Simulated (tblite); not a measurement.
C5H9P.
Cartesian coordinates in Å at the GFN2-xTB level; atoms count from 1:
```
atom  x, y, z in Å
C1    -2.207    1.491   -0.092
C2    -1.249    0.603    0.170
C3    -1.489   -0.578    1.058
P4     0.370    0.917   -0.623
C5     1.334   -0.351   -0.100
C6     2.758   -0.481   -0.518
H7    -2.027    2.339   -0.732
H8    -3.199    1.404    0.322
H9    -0.819   -0.555    1.917
H10   -1.319   -1.507    0.514
H11   -2.516   -0.571    1.418
H12    0.977   -1.130    0.560
H13    2.919   -1.428   -1.036
H14    3.050    0.332   -1.179
H15    3.414   -0.476    0.355
```

Computed with GFN2-xTB (tblite): harmonic, unscaled wavenumbers at the GFN2-xTB geometry, gas phase. Against measured fundamentals such values can be off by several per cent, at times by over 20. One conformer, not necessarily the lowest.

Harmonic wavenumbers (cm⁻¹): 34.8, 150.4, 165.4, 174.8, 222.8, 304.0, 347.8, 408.5, 409.1, 645.9, 667.5, 711.7, 892.9, 895.0, 948.5, 1000.7, 1008.3, 1030.8, 1045.4, 1158.1, 1200.8, 1326.2, 1387.7, 1400.5, 1409.0, 1474.0, 1479.5, 1486.2, 1490.1, 1653.4, 2967.3, 2987.8, 2998.2, 3007.2, 3024.5, 3033.1, 3044.6, 3081.0, 3110.0.

A = 6363, B = 1668, C = 1343 MHz; mass 100.044 u (most abundant isotopes); point group Cs, symmetry number 1.

Task: Zero-point energy?

Result: Half the sum of the wavenumbers: 26892 cm⁻¹ = 321.70 kJ/mol.

Task: Entropy at 273.15 K, 1 bar (ideal gas, RRHO, classical rotation)?

Result: Translation 164.47, rotation 114.02, vibration 81.80: S = 360.3 J/(mol K).

Task: And Cp and H(273.15 K) − H(0)?

Result: Cp = 119.27 J/(mol K), of which vibrations give 86.01 (their classical limit is 39 R = 324.3); H(273.15 K) − H(0) = 20.99 kJ/mol without the zero-point energy, 11.91 from vibrations.

Task: What must be added to the electronic energy to get the Gibbs energy at 273.15 K and 1 bar?

Result: ZPE + [H(273.15 K) − H(0)] − T·S = 321.70 + 20.99 − 98.42 = 244.27 kJ/mol.

Task: Blend soft modes into free rotors: weight 1/[1 + (100 cm⁻¹/ν̃)⁴] for the oscillator and the rest for a rotor with moment μB/(μ + B), μ = h/(8π²ν), B = 10⁻⁴⁴ kg m². What vibrational entropy results?

Result: 75.39 J/(mol K) in place of 81.80, which changes −T·S at 273.15 K by +1.75 kJ/mol.

Hindered rotation and anharmonicity are outside this model. Other conformers, if any are populated, would add a mixing term that is left out.
